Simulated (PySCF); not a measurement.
Donors bound to B(CH3)3. Isolated molecules, 0 K electronic values unless said otherwise. One relaxed conformer stands for each flexible species; it need not be the lowest. Strings in code marks are SMILES.

Method: B3LYP-D3(BJ)/def2-TZVP // B3LYP-D3(BJ)/def2-SVP (PySCF 2.14.0). All candidates: neutral, multiplicity 1. B3LYP has the VWN-RPA correlation part, as in Gaussian. Excitations are Tamm–Dancoff values on a coarser integration grid. The basis has no diffuse functions, so Rydberg states are missing or too high.

- S1 excitation (TDA): 5.34 eV
- HOMO: -6.05 eV
- T1 excitation (TDA): 4.81 eV

### Question
Which member has these values?
A. `c1ccncc1`
B. `COC`
C. `CSC`
D. `CB(C)C`

### Answer
C, `CSC`. The others give `COC`: 7.13 eV, -7.21 eV, 6.88 eV; `CB(C)C`: 6.46 eV, -8.29 eV, 5.94 eV; `c1ccncc1`: 4.81 eV, -7.16 eV, 4.11 eV
